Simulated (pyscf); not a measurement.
One four-centre exchange on the singlet surface with elements of a group swapped. ωB97M-D3(BJ)/def2-TZVP, kcal/mol, from the separated reactants. Single points on ωB97X-D3(BJ)/def2-SVP structures (PySCF, gas phase).

```
step                                                                       barrier  reaction energy  imaginary mode (i cm⁻¹)
-------------------------------------------------------------------------  -------  ---------------  -----------------------
`[SH][Ge][Cl]` [singlet] + `[ClH]` → `[SH2]` + `[Cl][Ge][Cl]` [singlet]        [?]              [?]                      665
`[ClH]` + `[SH][Sn][Cl]` [singlet] -> `[Cl][Sn][Cl]` [singlet] + `[SH2]`      -2.3             -8.4                      446
`[Cl][Ge][SeH]` [singlet] + `[ClH]` → `[SeH2]` + `[Cl][Ge][Cl]` [singlet]      3.3             -3.9                      764
```

### Question
Some entries are withheld; supply them.

### Answer

- `[SH][Ge][Cl]` [singlet] + `[ClH]` → `[SH2]` + `[Cl][Ge][Cl]` [singlet], barrier: 2.8
- `[SH][Ge][Cl]` [singlet] + `[ClH]` → `[SH2]` + `[Cl][Ge][Cl]` [singlet], reaction energy: -6.1

Row 1: On the reactant side the descent ends in a complex, 4.5 kcal/mol under the separated species and 5.5 kcal/mol under the saddle at ωB97X-D3(BJ)/def2-TZVP. On the product side the descent ends in a bound adduct, 12.0 kcal/mol under the separated species and 17.7 kcal/mol under the saddle at ωB97X-D3(BJ)/def2-TZVP. Row 2: On the reactant side the descent ends in a complex, 7.6 kcal/mol under the separated species and 2.7 kcal/mol under the saddle at ωB97X-D3(BJ)/def2-TZVP. On the product side the descent ends in an adduct with a S–Sn contact (not fully relaxed), 14.3 kcal/mol under the separated species and 16.5 kcal/mol under the saddle at ωB97X-D3(BJ)/def2-TZVP. Row 3: On the reactant side the descent ends in a complex, 5.6 kcal/mol under the separated species and 7.0 kcal/mol under the saddle at ωB97X-D3(BJ)/def2-TZVP. On the product side the descent ends in an adduct with a Ge–Se contact, 13.0 kcal/mol under the separated species and 15.0 kcal/mol under the saddle at ωB97X-D3(BJ)/def2-TZVP. Each row is the saddle that its search found. Elements up to Kr have no core potential and no relativistic terms here. Elements past Kr carry the def2 core potentials, without spin-orbit coupling.
